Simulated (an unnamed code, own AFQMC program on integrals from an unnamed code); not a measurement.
# Breaking Al3–O5 in C$_{2}$H$_{7}$AlO$_{2}$, singlet

```
atom    x (Å)    y (Å)    z (Å)
   C  -1.5927  -0.5948   0.5776
   C  -0.5524  -0.5224  -0.5413
  Al   1.0619   0.4980  -0.1345
   O   2.4632   0.5407  -1.1085
   O   1.0976   1.4362   1.2858
   H  -1.9260   0.4068   0.8901
   H  -2.4896  -1.1601   0.2741
   H  -1.1892  -1.0840   1.4782
   H  -0.2507  -1.5382  -0.8571
   H  -0.9993  -0.0759  -1.4500
   H   2.6050   0.0686  -1.9292
   H   1.8491   1.9701   1.5487
```

Products: C2H6AlO (doublet; CH3–CH2–Al–OH) and HO (doublet), each relaxed with PBE0/def2-SVP like the molecule; electronic energies without zero-point terms. Determinants: RHF, UHF and UHF in that order.

Basis def2-SVP. Noble-gas cores (and the filled d shells of Ga–Kr and In–Xe) are frozen. The unnamed code and our own AFQMC program on the same integrals; the CISD trial comes from CCSD amplitudes, and released means the phaseless constraint is let go. Error bars are statistical, one sigma. The errors of all members are added in quadrature.

No full CI on the walks' own integrals is used here. The released AFQMC energy serves as the reference, which it does only where one determinant dominates, the energy is flat over the last release times and near the phaseless one (40 meV or 2 meV an electron, half that with transition metals). On small molecules, where full CI could be run and the noise was under 10 meV, such values lay within 10 meV of it in 19 cases of 20, a flattering rate, since the rule was set on those same cases; what remains of the bias isn't in the error bar. Each member takes its own surest rung, up to full CI.

The best estimate is CCSD(T) at the basis-set limit (CBS: def2-TZVPP and def2-QZVPP, with their diffuse functions for anions and beside diffuse sets, CCSD(T) itself extrapolated) plus the step from CCSD(T) to AFQMC with the constraint released in def2-SVP. Rows without CBS are in def2-SVP, the functionals in def2-TZVP; B2PLYP and the wave-function rows carry a basis error of their own. Core correlation and relativity beyond core potentials are missing, and ± holds the sampling alone.

Cautions: C₂H₇AlO₂ (singlet): the released value is read at 0.90 1/Eh with a noise of 15 meV, more than in the cases checked (meV from the phaseless value at times in 1/Eh: 5 ± 12 at 0.21, -1 ± 12 at 0.42, 27 ± 12 at 0.63, 11 ± 15 at 0.90); C₂H₆AlO (doublet): the released value is read at 0.90 1/Eh (meV from the phaseless value at times in 1/Eh: 0 ± 9 at 0.21, -10 ± 8 at 0.42, 5 ± 6 at 0.63, -7 ± 9 at 0.90); HO (doublet): full CI with its own frozen core.

```tsv
level	bond energy (kcal/mol)
HF	99.0
wB97M-V	133.5
PBE	127.2
```

Question: From these cheaper values, estimate the bond energy at the level of the best estimate.

Answer: 134.2 ± 0.4 kcal/mol (best estimate, highest rung released AFQMC).

| level | bond energy (kcal/mol) | error against the best estimate (kcal/mol) |
| --- | --- | --- |
| MP2 | 132.6 | -1.6 ± 0.4 |
| CCSD | 124.9 | -9.3 ± 0.4 |
| CCSD(T) | 125.8 | -8.4 ± 0.4 |
| ph-AFQMC/CISD | 126.3 ± 0.3 | -7.9 ± 0.5 |
| released AFQMC | 125.9 ± 0.4 | -8.3 |
| HF/CBS | 98.7 | -35.5 ± 0.4 |
| MP2/CBS | 141.4 | 7.2 ± 0.4 |
| CCSD(T)/CBS | 134.2 | -0.1 ± 0.4 |
| r2SCAN | 127.1 | -7.1 ± 0.4 |
| PBE0 | 125.7 | -8.5 ± 0.4 |
| B3LYP | 126.4 | -7.8 ± 0.4 |
| B2PLYP | 130.1 | -4.1 ± 0.4 |

Correlation beyond CCSD(T) changes it by less than twice the noise. Going to the basis-set limit adds 8.3 kcal/mol at CCSD(T). The perturbative (T) step is worth +0.9 kcal/mol. The functionals spread over 7.8 kcal/mol; wB97M-V comes nearest and PBE0 is 8.5 kcal/mol too low.

Best estimates are given only where the step beyond CCSD(T) is under 0.3 eV and no member's determinant is very poor (T1 over 0.05, or 0.07 for open shells, ⟨S²⟩ too high by 0.3, two states mixed), so the hardest cases are missing from such tables.

The functionals ran in a triple-zeta set and keep a basis error of their own, a few kJ/mol for each bond in atomization energies and more for double hybrids, so close places among them and the extrapolated levels can swap.

Each member of a difference takes its own highest rung, so a best estimate needn't equal the limit plus the step of one row. Released energies are given only where the last usable release times agree within the noise; a slower fall can still hide under it.

Time and hardware: timed runs behind this (inputs of 10 to 12 atoms), on AMD EPYC 7R13 (Zen 3). Of these: PBE/def2-SVP in the unnamed code (2 runs), 2.4 to 3.6 s each on one thread; CCSD(T)/def2-SVP in the unnamed code (2 runs), 2.4 to 4.2 s each on one NVIDIA H100 GPU, with one thread; PBE0/def2-SVP in the unnamed code (2 runs), 3.4 to 4.4 s each on one thread; B2PLYP/def2-SVP in the unnamed code (2 runs), 3.8 to 5.5 s each on one thread; wB97M-V/def2-SVP in the unnamed code (2 runs), 13 to 18 s each on one thread. The times give a sense of scale, and aren't a controlled comparison. The hosts and some GPUs were shared with other jobs. The unnamed code was a development build.
